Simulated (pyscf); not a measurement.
# Routes from H₃C–F + BH₃

Row 1 breaks two bonds and forms two; row 2 breaks three (C–F, C–H, B–H) and forms three (B–C, C–H, H–F). Each was searched with GFN2-xTB (tblite) first. Single points on ωB97X-D3(BJ)/def2-SVP structures (PySCF, gas phase). MP2 and CC: frozen core, UHF for open shells. ΔMP2 is the change of the MP2 total energy from the triple- to the quadruple-zeta basis. Energies: CCSD(T)/def2-TZVPP + ΔMP2(QZVPP), eV, from the separated reactants, singlet surface; ΔG‡ with ideal gas, 1 atm, RRHO with modes under 100 cm⁻¹ raised to 100, one conformer, R ln 2 for chiral ones without a mode under 150 cm⁻¹.

```json
[
 {"products": "H₂B–F + CH₄", "type": "four-centre exchange", "ΔE‡": "1.80", "ΔE": "-2.61", "ΔG‡ 298 K": "2.23", "ΔG‡ 900 K": "3.02", "ν‡ (cm⁻¹)": "1035i"},
 {"products": "H₂B–CH₃ + HF", "type": "multi-bond step", "ΔE‡": "2.03", "ΔE": "-1.12", "ΔG‡ 298 K": "2.36", "ΔG‡ 900 K": "3.17", "ν‡ (cm⁻¹)": "1333i"}
]
```

Row 1: On the reactant side the descent ends in a complex, 0.28 eV under the separated species and 2.04 eV under the saddle at ωB97X-D3(BJ)/def2-TZVP. 

Plain bond fissions and candidates not yet searched are not listed, and one of them may be faster. Each barrier is that of the saddle found; lower ones may exist. The CCSD(T) − MP2 part came from the unnamed code, without density fitting, on the same reference.
